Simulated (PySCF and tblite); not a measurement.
Values are calculated unless marked as measured or tabulated.
C₄H₈, numbered as in [CH2:1]=[CH:2][CH2:3][CH3:4].

Free energies: OPBE-D3(BJ)/pcseg-1 on PBE0-D3(BJ)/def2-SVP structures plus GFN2-xTB thermal terms, symmetry and mirror images included. Conformers within 3 kcal/mol (GFN2-xTB free energy) were kept, 4 at most. (PySCF 2.14, tblite 0.8.)

Torsions listed: C1–C2–C3–C4. Of a mirror pair one member is shown.

```
conformer  shape   symmetry
        1     0°         Cs
        2  -120°  C1 (pair)
```

Task: Which of these conformers is the most populated at 298.15 K, and with what share?

Result: Conformer 2, about 65 %. The lead over the next is within the error of the method.

Task: Give the DFT energies and free energies relative to the lowest, and all weights.

Result: 
| conformer | shape | E(DFT) kcal/mol | G(298.15 K) kcal/mol | weight % |
| --- | --- | --- | --- | --- |
| 1 | 0° | 0.00 | 0.36 | 35.3 |
| 2 | -120° | 0.23 | 0.00 | 64.7 |

Task: How does its share change from 250 K to 373.15 K?

Result: From 64 % to 65 %; the mixing entropy goes from 2.18 to 2.18 cal/(mol K).

The calculation behind this (12 atoms in its input) took 19 s of wall time on one thread of Arm Neoverse V2. The host was shared with other jobs, which can slow a run.
